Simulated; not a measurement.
# hcp Mg

The numbers are results of PBE (PAW), not measurements.

Numerical settings: plane-wave cutoff 500 eV, 18×18×1 k mesh (along the axes of the cell as run), Fermi–Dirac smearing 0.1 eV, scalar-relativistic PAW data made under PBE.

Cell: relaxed at this level.

| Item | Result |
|---|---|
| surface energy of the (10-11) face | 0.83 J/m² |
| work function of the (10-11) face | 3.43 eV |

The slab of 12 atoms is relaxed and unreconstructed.

Cost on a shared machine: very roughly 21 core-minutes.
